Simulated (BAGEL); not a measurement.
**[P2H3F2]+ (SMILES F[PH+](F)P): HF/3-21G (density fitting with qzvpp-jkfit)**

Aim: the vertical ionisation energy of [P2H3F2]+ at HF/3-21G (density fitting with qzvpp-jkfit), from 2 runs. 

The results are computed with BAGEL 1.2.2.

1 further run of the same task is left out (it didn't finish).

## (1) The molecule

The species is [P2H3F2]+ (7 atoms), meant as a singlet with charge +1. SMILES: `F[PH+](F)P`. The shape is that of a GFN2-xTB optimisation. This is one conformer, not always the lowest.

Bond lengths: F1–P2 1.568 Å, P2–F3 1.568 Å, P2–P4 2.202 Å, P2–H5 1.404 Å, P4–H6 1.407 Å, P4–H7 1.407 Å. Angles: F1–P2–F3 98.9°, F1–P2–P4 103.9°, F3–P2–P4 103.9°, F1–P2–H5 97.8°, F3–P2–H5 97.7°, P4–P2–H5 146.3°, P2–P4–H6 93.2°, P2–P4–H7 93.2°, H6–P4–H7 94.8°.

## (2) A single-point energy at HF/3-21G (density fitting with qzvpp-jkfit)

Contents of calc.json:

```json
{ "bagel" : [

{
  "title" : "molecule",
  "basis" : "3-21g",
  "df_basis" : "qzvpp-jkfit",
  "angstrom" : true,
  "geometry" : [
    { "atom" : "F", "xyz" : [      -0.183070,      -1.087060,       1.572570 ] },
    { "atom" : "P", "xyz" : [       0.488390,      -0.343800,       0.365870 ] },
    { "atom" : "F", "xyz" : [       0.968820,      -1.592860,      -0.451790 ] },
    { "atom" : "P", "xyz" : [      -1.215030,       0.426790,      -0.797130 ] },
    { "atom" : "H", "xyz" : [       1.711390,      -0.041610,       0.985950 ] },
    { "atom" : "H", "xyz" : [      -1.384590,       1.544050,       0.041320 ] },
    { "atom" : "H", "xyz" : [      -0.385920,       1.094490,      -1.716800 ] }
  ]
},

{ "title" : "hf", "charge" : 1 },

{ "title" : "print", "file" : "orbitals.molden", "orbitals" : true }

]}
```

Started as:

```console
$ BAGEL_NUM_THREADS=1 BAGEL calc.json > calc.out
```

What it wrote:

```text
* using 1 threads per process

  ===============================================================
  ===============================================================

  *** Geometry ***

  { "atom" : "F", "xyz" : [     -0.345952,     -2.054246,      2.971727 ] },
  { "atom" : "P", "xyz" : [      0.922923,     -0.649688,      0.691394 ] },
  { "atom" : "F", "xyz" : [      1.830804,     -3.010069,     -0.853759 ] },
  { "atom" : "P", "xyz" : [     -2.296074,      0.806516,     -1.506357 ] },
  { "atom" : "H", "xyz" : [      3.234058,     -0.078632,      1.863175 ] },
  { "atom" : "H", "xyz" : [     -2.616496,      2.917832,      0.078083 ] },
  { "atom" : "H", "xyz" : [     -0.729283,      2.068286,     -3.244282 ] },

  Number of auxiliary basis functions:      464

  Since a DF basis is specified, we compute 2- and 3-index integrals:
    o Being stored without compression. Storage requirement is 0.009 GB

  Number of basis functions:       50
  Number of electrons      :       51

    * METHOD: MOLECULE                             0.13

  *** RHF ***

  === Nuclear Repulsion ===
   246.1517074520

      * DIIS with orbital gradients will be used.

  === RHF iteration (3-21g) ===
      0       -877.01352577          0.02625143           0.03
      1       -877.16110808          0.01576831           0.03
      2       -877.20820891          0.00144944           0.03
      3       -877.20944539          0.00037541           0.03
      4       -877.20955633          0.00010774           0.03
      5       -877.20956561          0.00002247           0.03
      6       -877.20956594          0.00000605           0.03
      7       -877.20956597          0.00000172           0.03
      8       -877.20956597          0.00000069           0.03
      9       -877.20956597          0.00000025           0.03
     10       -877.20956597          0.00000005           0.03
     11       -877.20956597          0.00000002           0.03
     12       -877.20956597          0.00000000           0.03
    * SCF iteration converged.

    * Permanent dipole moment:
           (   -0.311532,    -2.304763,     0.401286) a.u.

    * METHOD: HF                                   0.46

    * METHOD: PRINT                                0.00

  ===============================================================
```

It took 0.73 s on 1 thread of Arm Neoverse V2, shared host.

## (3) Doublet [P2H3F2]2+, same level

Contents of job.json:

```json
{ "bagel": [

{
  "title": "molecule",
  "basis": "3-21g",
  "df_basis": "qzvpp-jkfit",
  "angstrom": true,
  "geometry": [
    { "atom": "F", "xyz": [      -0.183070,      -1.087060,       1.572570 ] },
    { "atom": "P", "xyz": [       0.488390,      -0.343800,       0.365870 ] },
    { "atom": "F", "xyz": [       0.968820,      -1.592860,      -0.451790 ] },
    { "atom": "P", "xyz": [      -1.215030,       0.426790,      -0.797130 ] },
    { "atom": "H", "xyz": [       1.711390,      -0.041610,       0.985950 ] },
    { "atom": "H", "xyz": [      -1.384590,       1.544050,       0.041320 ] },
    { "atom": "H", "xyz": [      -0.385920,       1.094490,      -1.716800 ] }
  ]
},

{
  "title": "uhf",
  "charge": 2,
  "nopen": 1
},

{
  "title": "print",
  "file": "orbitals.molden",
  "orbitals": true
}

]}
```

Started as:

```console
$ BAGEL_NUM_THREADS=1 BAGEL job.json > job.out
```

What it wrote:

```text
* using 1 threads per process

  ===============================================================
  ===============================================================

  *** Geometry ***

  { "atom" : "F", "xyz" : [     -0.345952,     -2.054246,      2.971727 ] },
  { "atom" : "P", "xyz" : [      0.922923,     -0.649688,      0.691394 ] },
  { "atom" : "F", "xyz" : [      1.830804,     -3.010069,     -0.853759 ] },
  { "atom" : "P", "xyz" : [     -2.296074,      0.806516,     -1.506357 ] },
  { "atom" : "H", "xyz" : [      3.234058,     -0.078632,      1.863175 ] },
  { "atom" : "H", "xyz" : [     -2.616496,      2.917832,      0.078083 ] },
  { "atom" : "H", "xyz" : [     -0.729283,      2.068286,     -3.244282 ] },

  Number of auxiliary basis functions:      464

  Since a DF basis is specified, we compute 2- and 3-index integrals:
    o Being stored without compression. Storage requirement is 0.009 GB

  Number of basis functions:       50
  Number of electrons      :       51

    * METHOD: MOLECULE                             0.13

  *** Open-shell HF ***

  === Nuclear Repulsion ===
   246.1517074520

      * DIIS with orbital gradients will be used.

  === UHF iteration (3-21g) ===
      0       -876.34211335          0.05642135           0.06
      1       -876.53681040          0.03557519           0.06
      2       -876.57896665          0.02229663           0.06
      3       -876.60114267          0.00160419           0.06
      4       -876.60190852          0.00056765           0.06
      5       -876.60209665          0.00022006           0.06
      6       -876.60216987          0.00010309           0.06
      7       -876.60219869          0.00005103           0.06
      8       -876.60221039          0.00002154           0.06
      9       -876.60221241          0.00001120           0.06
     10       -876.60221304          0.00000562           0.06
     11       -876.60221320          0.00000263           0.06
     12       -876.60221324          0.00000107           0.06
     13       -876.60221325          0.00000062           0.06
     14       -876.60221325          0.00000039           0.06
     15       -876.60221325          0.00000024           0.06
     16       -876.60221325          0.00000009           0.06
     17       -876.60221325          0.00000005           0.06
     18       -876.60221325          0.00000003           0.06
     19       -876.60221325          0.00000001           0.06
     20       -876.60221325          0.00000001           0.05
    * SCF iteration converged.

    * S^2 (UHF) is 0.7569

    * Permanent dipole moment:
           (    0.924033,    -3.293758,     1.350919) a.u.

    * METHOD: UHF                                  1.26

    * METHOD: PRINT                                0.00

  ===============================================================
```

Run time: 1.5 s. Hardware: 1 thread of Arm Neoverse V2, shared host.

## (4) What came out

At HF/3-21G (density fitting with qzvpp-jkfit):

| quantity | value |
| --- | --- |
| singlet [P2H3F2]+: total energy | -877.20957 Eh |
| singlet [P2H3F2]+: HOMO energy | -17.72 eV |
| singlet [P2H3F2]+: LUMO energy | -5.17 eV |
| singlet [P2H3F2]+: HOMO–LUMO gap | 12.55 eV |
| doublet [P2H3F2]2+: total energy | -876.60221 Eh |
| doublet [P2H3F2]2+: ⟨S²⟩ | 0.757 |
| vertical ionisation energy (to the doublet dication) | 16.527 eV |

In words: Removing an electron at fixed nuclei costs 16.53 eV (1595 kJ/mol). −ε(HOMO) before ionisation, 17.72 eV, is 1.20 eV above this ionisation energy.
